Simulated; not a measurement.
Rock-salt SrS was calculated with HSE06-D3(BJ) (PAW).

Settings: plane-wave cutoff 460 eV, 8×8×8 k mesh, Fermi–Dirac smearing 0.01 eV, scalar-relativistic PAW data made under PBE.

Pressure at four volumes; x = ln(V/26.134 Å³). One pressure is withheld.

```json
[
 {"V (Å³/atom)": "24.827", "x": "-0.0513", "P (GPa)": "3.39"},
 {"V (Å³/atom)": "26.134", "x": "0.0000", "P (GPa)": "0.09"},
 {"V (Å³/atom)": "26.724", "x": "0.0223", "P (GPa)": "-1.13"},
 {"V (Å³/atom)": "27.441", "x": "0.0488", "P (GPa)": "?"}
]
```

**Question.** Pass a parabola P(x) through the three rows shown, estimate the bulk modulus and its pressure derivative near zero pressure, and predict the withheld pressure.

**Answer.** Slopes between the rows: (0.09 − (3.39))/(0.0000 − (-0.0513)) = -64.33 and (-1.13 − (0.09))/(0.0223 − (0.0000)) = -54.71 GPa. Their difference over the span 0.0736 is c = 9.62/0.0736 = 130.7 GPa, so P(x) = 3.39 + (-64.33)(x − (-0.0513)) + 130.7 (x − (-0.0513))(x − (0.0000)). At the middle row B = −dP/dx = −[-64.33 + 130.7 × 0.0513] = 57.6 GPa, and B′ = dB/dP = 2c/B = 4.5. At x = 0.0488 the parabola gives -2.41 GPa; the run gives -2.44 GPa. The Birch–Murnaghan fit to the energies at all volumes has B0 = 57.2 GPa and B′ = 4.3.
